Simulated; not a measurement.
The input, for the program:

```yaml
crystal:
  periodic: [false, false, false]
  atoms:
    - {symbol: C, position_ang: [0.000000, 0.009527, 0.041541]}
    - {symbol: H, position_ang: [0.000000, 0.550882, -0.710964]}
    - {symbol: H, position_ang: [0.000000, 0.009527, 1.124453]}
    - {symbol: H, position_ang: [0.000000, -0.673932, -0.908494]}
basis:
  gaussian: {orbitals: cc-pVDZ}
total_charge: 1
magnetization: {spin_polarized: true, initial_magnetization: 2}
hamiltonian: {pseudopotentials: {relativity: scalar}}
correlation: {method: ccsd, electrons: outside_noble_gas}
```

```sh
$ dft run in.yaml --threads 1 --pin off --events-out ev --progress --plain --max-ram 2393MiB
```

Q: Roughly how long does this take on 1 thread of Arm Neoverse V1, shared host, and how much host memory?

A: 0.3 s wall and 0.08 GiB.

```
260 factors; integrals over basis functions are off by at most 1.3e-3 eV
mean field evaluation 1: about -1062.4651 eV, gradient 1.3e1 eV
mean field evaluation 2: about -1062.4653 eV, gradient 1.3e1 eV
mean field evaluation 4: about -1063.3868 eV, gradient 1.1e0 eV
mean field evaluation 8: about -1063.4030 eV, gradient 2.4e-3 eV
mean field evaluation 16: about -1063.4030 eV, gradient 2.4e-6 eV
mean field -1063.40304038 eV, -39.0793409335 hartree, gradient 2.4e-6 eV, S^2 2.018971; 0 other end points of the search recorded, 0 dependent functions left out
1 core orbitals not correlated: weight in the atoms' cores, before any rotation towards them, 1.000 or more for the frozen orbitals, at most 0.000 for the correlated occupied ones
reference -1063.40304038 eV, -39.0793409335 hartree; 4, 2 occupied and 24, 26 virtual orbitals, 260 factors
second order -2.56728264 eV of doubles, -0.00000000 eV of singles
cycle   1  -2.99461843 eV  change   -4.3e-1 eV  update   3.9e-2
cycle   2  -3.13527439 eV  change   -1.4e-1 eV  update   1.5e-2
cycle   3  -3.14561222 eV  change   -1.0e-2 eV  update   5.3e-3
cycle   4  -3.14710381 eV  change   -1.5e-3 eV  update   1.6e-3
cycle   5  -3.14710612 eV  change   -2.3e-6 eV  update   5.0e-4
cycle   6  -3.14716982 eV  change   -6.4e-5 eV  update   2.5e-4
cycle   7  -3.14721448 eV  change   -4.5e-5 eV  update   1.3e-4
cycle   8  -3.14716570 eV  change    4.9e-5 eV  update   5.7e-5
cycle   9  -3.14717690 eV  change   -1.1e-5 eV  update   1.8e-5
cycle  10  -3.14717660 eV  change    3.0e-7 eV  update   4.9e-6
Total energy: -1066.55021698 eV, -39.1949975401 hartree
Relativity: scalar
```
